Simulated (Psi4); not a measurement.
# C2F4 (tetrafluoroethylene) at wB97M-V/6-31G(d) (spherical functions)

What is the vertical ionisation energy of C2F4 (tetrafluoroethylene) at wB97M-V/6-31G* (spherical functions)? 

Program for the calculation: Psi4 1.11.

## (1) The molecule

C2F4 has 6 atoms, charge 0, and is taken as a singlet. SMILES: `FC(F)=C(F)F`. Geometry: relaxed at PBE0-D4/def2-TZVP.

Bond lengths: F1–C2 1.310 Å, C2–F3 1.310 Å, C2–C4 1.320 Å, C4–F5 1.310 Å, C4–F6 1.310 Å. Angles: F1–C2–F3 113.3°, F1–C2–C4 123.4°, F3–C2–C4 123.4°, C2–C4–F5 123.4°, C2–C4–F6 123.4°, F5–C4–F6 113.3°.

## (2) The energy at wB97M-V/6-31G(d) (spherical functions)

Input file input.inp:

```
memory 1600 mb

molecule system {
  0 1
  F
  C 1 1.310403
  F 2 1.310461 1 113.27803
  C 2 1.31998 1 123.36136 3 -179.99481
  F 4 1.310425 2 123.36791 1 -0.00722
  F 4 1.310477 5 113.2713 2 179.99658
  units angstrom
  symmetry c1
}

set basis 6-31G*
set reference rks
set puream true
set e_convergence 1e-09
set d_convergence 1e-08
set scf_type pk
set dft_radial_points 99
set dft_spherical_points 590

e_tot = energy("wb97m-v")
```

Command:

```console
psi4 -i input.inp -o input.out -n 1
```

input.out:

```text
[...]
  Running in c1 symmetry.
[...]
  Nuclear repulsion =  245.555227630409746
[...]
  Multiplicity = 1
[...]
  Nalpha       = 24
  Nbeta        = 24
[...]
    Number of basis functions: 84
[...]
   @RKS iter   1:  -475.33098569640646   -2.70422e-01   4.82971e-03 DIIS/ADIIS
[...]
   @RKS iter  10:  -475.38814983698029   -3.92220e-12   7.11135e-09 DIIS
[...]
    Orbital Energies [Eh]
    ---------------------
    Doubly Occupied:
       1A    -24.965758     2A    -24.965710     3A    -24.965700
       4A    -24.965681     5A    -10.533832     6A    -10.533004
       7A     -1.440284     8A     -1.425712     9A     -1.381843
      10A     -1.370708    11A     -0.925255    12A     -0.774501
      13A     -0.728481    14A     -0.719338    15A     -0.670094
      16A     -0.669205    17A     -0.622039    18A     -0.593411
      19A     -0.567838    20A     -0.561268    21A     -0.556045
      22A     -0.547192    23A     -0.535668    24A     -0.341942
[...]
  @RKS Final Energy:  -475.38814983698029
   => Energetics <=
    Nuclear Repulsion Energy =            245.5552276304097461
    One-Electron Energy =               -1146.9291868141547184
    Two-Electron Energy =                 464.4535426270317089
    DFT Exchange-Correlation Energy =     -38.6648823906553289
    Empirical Dispersion Energy =           0.0000000000000000
    VV10 Nonlocal Energy =                  0.1971491103883465
    Total Energy =                       -475.3881498369802898
[...]
 Multipole Moments:
 ------------------------------------------------------------------------------------
     Multipole            Electronic (a.u.)      Nuclear  (a.u.)        Total (a.u.)
 ------------------------------------------------------------------------------------
 L = 1.  Multiply by 2.5417464519 to convert [e a0] to [Debye]
 Dipole X            :         -0.0000035            0.0000084            0.0000050
 Dipole Y            :          0.0000081           -0.0000045            0.0000036
 Dipole Z            :         -0.0001683           -0.0000547           -0.0002230
 Magnitude           :                                                    0.0002230
[...]
```

Wall time 49 s (1 thread of AMD EPYC 9R45 (Zen 5), shared host); peak memory 0.93 GiB.

## (3) The doublet cation at the same level

Input file job.in:

```
memory 1600 MB

molecule {
  1 2
  F      1.169200    -1.134500    -0.708000
  C      0.202500    -0.640200     0.025700
  F     -0.337500    -1.520600     0.832300
  C     -0.188400     0.618800    -0.041100
  F      0.351500     1.499300    -0.847600
  F     -1.155200     1.113100     0.692600
  units angstrom
  symmetry c1
  no_reorient
  no_com
}

set globals {
  basis 6-31G*
  reference uks
  puream true
  e_convergence 1e-09
  d_convergence 1e-08
  scf_type pk
  dft_radial_points 99
  dft_spherical_points 590
  maxiter 200
}

energy_value, wavefunction = energy('wb97m-v', return_wfn=True)
```

Command:

```console
psi4 -n 1 job.in job.out
```

job.out:

```text
[...]
  Running in c1 symmetry.
[...]
  Nuclear repulsion =  245.555220689731556
[...]
  Multiplicity = 2
[...]
  Nalpha       = 24
  Nbeta        = 23
[...]
    Number of basis functions: 84
[...]
   @UKS iter   1:  -474.92544048062877    1.35122e-01   5.86868e-03 DIIS/ADIIS
[...]
   @UKS iter  12:  -475.02614924066842   -1.13687e-12   8.93455e-09 DIIS
[...]
   @S^2 Observed:                7.514724426E-01
[...]
    Orbital Energies [Eh]
    ---------------------
    Alpha Occupied:
       1A    -25.272990     2A    -25.272942     3A    -25.272930
       4A    -25.272911     5A    -10.891631     6A    -10.890814
       7A     -1.741362     8A     -1.724174     9A     -1.679616
      10A     -1.667430    11A     -1.270563    12A     -1.066407
      13A     -1.026219    14A     -1.016589    15A     -0.980404
      16A     -0.960452    17A     -0.920251    18A     -0.879304
      19A     -0.861298    20A     -0.854557    21A     -0.842830
      22A     -0.841281    23A     -0.821652    24A     -0.672355
    Alpha Virtual:
      25A     -0.196920    26A     -0.138771    27A     -0.062174
[...]
  @UKS Final Energy:  -475.02614924066842
   => Energetics <=
    Nuclear Repulsion Energy =            245.5552206897315557
    One-Electron Energy =               -1132.5910107316603899
    Two-Electron Energy =                 450.1896685773180593
    DFT Exchange-Correlation Energy =     -38.3744227249893797
    Empirical Dispersion Energy =           0.0000000000000000
    VV10 Nonlocal Energy =                  0.1943949489317625
    Total Energy =                       -475.0261492406684170
[...]
 Multipole Moments:
 ------------------------------------------------------------------------------------
     Multipole            Electronic (a.u.)      Nuclear  (a.u.)        Total (a.u.)
 ------------------------------------------------------------------------------------
 L = 1.  Multiply by 2.5417464519 to convert [e a0] to [Debye]
 Dipole X            :         -0.6226441            0.6360818            0.0134377
 Dipole Y            :          0.9485924           -0.9688626           -0.0202702
 Dipole Z            :          0.6821014           -0.6967420           -0.0146407
 Magnitude           :                                                    0.0283867
[...]
```

Run time: 68 s. Hardware: 1 thread of AMD EPYC 9R45 (Zen 5), shared host; peak memory 0.93 GiB.

## (4) Summary of results

At wB97M-V/6-31G* (spherical functions):

| quantity | value |
| --- | --- |
| singlet C2F4: total energy | -475.38815 Eh |
| singlet C2F4: dipole moment | 0.00 D |
| singlet C2F4: HOMO energy | -9.30 eV |
| singlet C2F4: LUMO energy | 3.69 eV |
| singlet C2F4: HOMO–LUMO gap | 13.00 eV |
| doublet cation: total energy | -475.02615 Eh |
| doublet cation: HOMO energy (highest over α and β) | -18.30 eV |
| doublet cation: LUMO energy (lowest over α and β) | -10.37 eV |
| doublet cation: ⟨S²⟩ | 0.751 |
| vertical ionisation energy (to the doublet cation) | 9.851 eV |

In words: Removing an electron at fixed nuclei costs 9.85 eV (950 kJ/mol). −ε(HOMO) before ionisation, 9.30 eV, is 0.55 eV below this ionisation energy.
